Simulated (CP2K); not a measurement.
**OF (Oxygen monofluoride) at UHF/STO-3G**

Aim: the vertical electron affinity of OF (Oxygen monofluoride) at UHF/STO-3G, from 2 runs. 

The calculation is run with CP2K 2026.2.

3 further runs of the same task are left out: 1 that didn't finish, 2 set aside as unsound or not needed.

## Step 1: The molecule

The species is OF (2 atoms), meant as a doublet with charge 0. As SMILES, `[O]F`. The coordinates come from a PBE0-D4/def2-TZVP relaxation.

Bond lengths: O1–F2 1.330 Å.

## Step 2: The energy at UHF/STO-3G

Input file job.inp:

```
&GLOBAL
    PROJECT job
    RUN_TYPE ENERGY
    PRINT_LEVEL MEDIUM
&END GLOBAL
&FORCE_EVAL
    METHOD QS
    &DFT
        BASIS_SET_FILE_NAME ./sto_3g.basis
        POTENTIAL_FILE_NAME POTENTIAL
        MULTIPLICITY 2
        UKS T
        &QS
            METHOD GAPW
            EPS_DEFAULT 1.0E-10
        &END QS
        &MGRID
            CUTOFF 280
            REL_CUTOFF 50
            NGRIDS 4
        &END MGRID
        &POISSON
            PERIODIC NONE
            POISSON_SOLVER WAVELET
        &END POISSON
        &SCF
            SCF_GUESS ATOMIC
            EPS_SCF 1.0E-06
            MAX_SCF 40
            &OT
                MINIMIZER CG
                PRECONDITIONER FULL_SINGLE_INVERSE
            &END OT
            &OUTER_SCF
                EPS_SCF 1.0E-06
                MAX_SCF 5
            &END OUTER_SCF
        &END SCF
        &XC
            &XC_FUNCTIONAL NONE
            &END XC_FUNCTIONAL
            &HF
                FRACTION 1
                &SCREENING
                    EPS_SCHWARZ 1.0E-10
                &END SCREENING
                &MEMORY
                    MAX_MEMORY 1050
                &END MEMORY
            &END HF
        &END XC
        &PRINT
            &MOMENTS
                PERIODIC F
                REFERENCE COM
                MAX_MOMENT 1
            &END MOMENTS
            &MO_CUBES
                NLUMO 1
                NHOMO -1
                WRITE_CUBE F
            &END MO_CUBES
            &LOWDIN ON
            &END LOWDIN
            &HIRSHFELD OFF
            &END HIRSHFELD
        &END PRINT
    &END DFT
    &SUBSYS
        &CELL
            ABC 11.3 11.3 11.3
            PERIODIC NONE
        &END CELL
        &COORD
            UNIT bohr
            O      0.0000000     0.0000000    -0.0301411
            F      0.0000000     0.0000000     2.4838560
        &END COORD
        &TOPOLOGY
            &CENTER_COORDINATES
            &END CENTER_COORDINATES
        &END TOPOLOGY
        &KIND O
            BASIS_SET STO-3G
            POTENTIAL ALL
            LEBEDEV_GRID 194
            RADIAL_GRID 100
        &END KIND
        &KIND F
            BASIS_SET STO-3G
            POTENTIAL ALL
            LEBEDEV_GRID 194
            RADIAL_GRID 100
        &END KIND
    &END SUBSYS
&END FORCE_EVAL
```

On the command line:

```bash
$ OMP_NUM_THREADS=1 cp2k.psmp job.inp > job.out
```

The program printed:

```text
CP2K| version string:                                       CP2K version 2026.2
[...]
 GLOBAL| Method name                                                        CP2K
[...]
 GLOBAL| Run type                                                         ENERGY
[...]
 DFT| Spin unrestricted (spin-polarized) Kohn-Sham calculation               UKS
 DFT| Multiplicity                                                             2
[...]
 DFT| Charge                                                                   0
[...]
 QS| Method:                                                                GAPW
[...]
 QS| Density cutoff [a.u.]:                                                140.0
[...]
 QS| Relative density cutoff [a.u.]:                                        25.0
[...]
                             - Atoms:                                          2
[...]
                             - Spherical basis functions:                     10
[...]
 Number of electrons:                                                          9
[...]
     1 OT CG       0.80E-01    1.0     1.18813846      -161.2682511843 -1.61E+02
[...]
    26 OT CG       0.42E-01    0.6     0.00000090      -171.8017784779 -4.77E-12
  *** SCF run converged in    26 steps ***
[...]
  Overlap energy of the core charge distribution:               0.00000000000077
  Self energy of the core charge distribution:               -177.47350991266671
  Core Hamiltonian energy:                                     -9.74374397496080
  Hartree energy:                                              26.51305227302603
  Exchange-correlation energy:                                  0.00000000000000
  Hartree-Fock Exchange energy:                               -18.47110610457418
[...]
                     Mulliken Population Analysis
 #  Atom  Element  Kind  Atomic population (alpha,beta) Net charge  Spin moment
       1     O        1         4.517614     3.443736     0.038649     1.073878
       2     F        2         4.482386     4.556264    -0.038649    -0.073878
 # Total charge and spin        9.000000     8.000000     0.000000     1.000000
[...]
  Dipole moment [Debye]
    X=  0.4864929E-06 Y=  0.1562550E-05 Z=  0.1100563E-01  Total=      0.0110056
[...]
 HOMO - LUMO gap [eV] :   18.558878
 ENERGY| Total FORCE_EVAL ( QS ) energy [hartree]           -171.801778477919100
[...]
```

It took 2.1 min on 1 thread of Arm Neoverse V2, shared host; peak memory 0.73 GiB.

## Step 3: The singlet anion

Input file molecule.xyz:

```xyz
2

O      0.000000     0.000000    -0.015950
F      0.000000     0.000000     1.314400
```

Input file gas.inp:

```
&GLOBAL
    PROJECT gas
    RUN_TYPE ENERGY
    PRINT_LEVEL MEDIUM
&END GLOBAL

&FORCE_EVAL
    METHOD QUICKSTEP
    &DFT
        BASIS_SET_FILE_NAME ./sto_3g.basis
        POTENTIAL_FILE_NAME POTENTIAL
        CHARGE -1
        MULTIPLICITY 1
        &QS
            METHOD GAPW
            EPS_DEFAULT 1.0E-10
        &END QS
        # real-space grids
        &MGRID
            CUTOFF 280
            REL_CUTOFF 50
            NGRIDS 4
        &END MGRID
        # no periodic images
        &POISSON
            PERIODIC NONE
            POISSON_SOLVER WAVELET
        &END POISSON
        # SCF settings
        &SCF
            SCF_GUESS ATOMIC
            EPS_SCF 1.0E-06
            MAX_SCF 50
            &OT ON
                MINIMIZER DIIS
                PRECONDITIONER FULL_ALL
            &END OT
            &OUTER_SCF
                EPS_SCF 1.0E-06
                MAX_SCF 8
            &END OUTER_SCF
        &END SCF
        &XC
            &XC_FUNCTIONAL NONE
            &END XC_FUNCTIONAL
            &HF
                FRACTION 1
                &SCREENING
                    EPS_SCHWARZ 1.0E-10
                    SCREEN_ON_INITIAL_P F
                &END SCREENING
                &INTERACTION_POTENTIAL
                    POTENTIAL_TYPE COULOMB
                &END INTERACTION_POTENTIAL
                &MEMORY
                    MAX_MEMORY 1050
                &END MEMORY
            &END HF
        &END XC
        # extra output
        &PRINT
            &MOMENTS
                PERIODIC F
                REFERENCE COM
                MAX_MOMENT 1
            &END MOMENTS
            &MO_CUBES
                NLUMO 5
                NHOMO -1
                WRITE_CUBE F
            &END MO_CUBES
            &LOWDIN ON
            &END LOWDIN
            &HIRSHFELD OFF
            &END HIRSHFELD
        &END PRINT
    &END DFT
    # structure
    &SUBSYS
        # vacuum box
        &CELL
            ABC [angstrom] 11.3 11.3 11.3
            PERIODIC NONE
        &END CELL
        &TOPOLOGY
            COORD_FILE_NAME molecule.xyz
            COORD_FILE_FORMAT XYZ
            &CENTER_COORDINATES
            &END CENTER_COORDINATES
        &END TOPOLOGY
        &KIND O
            BASIS_SET STO-3G
            POTENTIAL ALL
            LEBEDEV_GRID 194
            RADIAL_GRID 100
        &END KIND
        &KIND F
            BASIS_SET STO-3G
            POTENTIAL ALL
            LEBEDEV_GRID 194
            RADIAL_GRID 100
        &END KIND
    &END SUBSYS
&END FORCE_EVAL
```

On the command line:

```bash
$ OMP_NUM_THREADS=1 cp2k.psmp -i gas.inp > gas.out 2>&1
```

The program printed:

```text
CP2K| version string:                                       CP2K version 2026.2
[...]
 GLOBAL| Method name                                                        CP2K
[...]
 GLOBAL| Run type                                                         ENERGY
[...]
 DFT| Spin restricted Kohn-Sham (RKS) calculation                            RKS
 DFT| Multiplicity                                                             1
[...]
 DFT| Charge                                                                  -1
[...]
 QS| Method:                                                                GAPW
[...]
 QS| Density cutoff [a.u.]:                                                140.0
[...]
 QS| Relative density cutoff [a.u.]:                                        25.0
[...]
                             - Atoms:                                          2
[...]
                             - Spherical basis functions:                     10
[...]
 Number of electrons:                                                         18
[...]
     1 OT DIIS     0.15E+00    0.9     0.76087020      -165.2619317620 -1.65E+02
[...]
    25 OT DIIS     0.15E+00    0.5     0.00000077      -171.5459939024 -6.91E-11
  *** SCF run converged in    25 steps ***
[...]
  Overlap energy of the core charge distribution:               0.00000000000077
  Self energy of the core charge distribution:               -177.47350991266671
  Core Hamiltonian energy:                                     -7.16942140314870
  Hartree energy:                                              24.85816345079280
  Exchange-correlation energy:                                  0.00000000000000
  Hartree-Fock Exchange energy:                               -19.26189452698841
[...]
                     Mulliken Population Analysis
 #  Atom  Element  Kind  Atomic population                           Net charge
       1     O        1          8.642048                             -0.642048
       2     F        2          9.357952                             -0.357952
 # Total charge                             18.000000                 -1.000000
[...]
  Dipole moment [Debye]
    X=  0.2553479E-05 Y= -0.3451736E-05 Z=  0.1578671E+01  Total=      1.5786707
[...]
 HOMO - LUMO gap [eV] :   24.781142
 ENERGY| Total FORCE_EVAL ( QS ) energy [hartree]           -171.545993902385021
[...]
```

Run time: 14 s. Hardware: 1 thread of Arm Neoverse V2, shared host; peak memory 0.69 GiB.

## Step 4: What came out

Level: UHF/STO-3G.

| quantity | value |
| --- | --- |
| doublet OF: total energy | -171.80178 Eh |
| doublet OF: dipole moment | 0.01 D |
| doublet OF: HOMO energy (highest over α and β) | -10.31 eV |
| doublet OF: LUMO energy (lowest over α and β) | 8.25 eV |
| doublet OF: ⟨S²⟩ | 0.765 |
| singlet anion: total energy | -171.54599 Eh |
| singlet anion: HOMO energy | 6.03 eV |
| singlet anion: LUMO energy | 30.81 eV |
| singlet anion: HOMO–LUMO gap (to an unbound level, set by the basis) | 24.78 eV |
| vertical electron affinity (to the singlet anion) | -6.960 eV |

What this shows: The anion lies 6.96 eV (161 kcal/mol) above the neutral: the electron isn't bound at this level, and such a value depends on the basis. Without diffuse functions anions come out too high. Hartree–Fock misses the correlation that binds many anions. In a minimal basis such a difference can be off by several eV, whatever the method. The HOMO (singlet anion) lies at positive energy, 6.03 eV: the electron is unbound at this level or held by a compact basis; values depend on the basis.
